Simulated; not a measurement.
The input, for the program:

```yaml
crystal:
  periodic: [false, false, false]
  atoms:
    - {symbol: B, position_ang: [0.000000, 0.000000, 0.207806]}
    - {symbol: Be, position_ang: [0.000000, 0.000000, -1.605007]}
    - {symbol: H, position_ang: [0.000000, 0.000000, 1.397201]}
basis:
  gaussian: {orbitals: def2-mTZVP}
magnetization: {spin_polarized: false, initial_magnetization: 2}
correlation: {method: fic_nevpt4_sd, electrons: valence, active_space: {window: {electrons: 2, orbitals: 5}}}
scf: {lower_state_search: off}
```

```sh
$ dft run in.yaml --threads 1 --pin off --events-out ev --progress --plain --max-ram 2393MiB
```

Output:

```
these checks for a lower state are left out or cut short: stability, starts, cluster_reference, orbital_swaps, neighbouring_geometries, increment
356 factors; integrals over basis functions are off by at most 1.1e-3 eV
mean field evaluation 1: about -1080.6062 eV, gradient 9.1e0 eV
mean field evaluation 2: about -1080.6086 eV, gradient 9.1e0 eV
mean field evaluation 4: about -1082.0167 eV, gradient 1.0e0 eV
mean field evaluation 8: about -1082.0290 eV, gradient 1.6e-3 eV
mean field -1082.02903337 eV, -39.7638335506 hartree, gradient 4.5e-6 eV, S^2 2.000000; 0 other end points of the search recorded, 0 dependent functions left out
reference -1082.02903337 eV, -39.7638335506 hartree; 6, 4 occupied and 27, 29 virtual orbitals, 356 factors
state -1082.07358471 eV, -39.7654707824 hartree
state -1082.07358471 eV, -39.7654707824 hartree; corrected -1084.76072232 eV, -39.8642212679 hartree
WARN: 1 active orbitals are nearly empty or full. The corrections depend on them more than the energy does, and are more stable in an active space without them
Total energy: -1084.76072232 eV, -39.8642212679 hartree
Checks for a lower state left out: stability, starts, cluster_reference, orbital_swaps, neighbouring_geometries, increment
```

Ran on 1 thread of Arm Neoverse V1, shared host: 0.66 s wall, 0.15 GiB peak host memory.
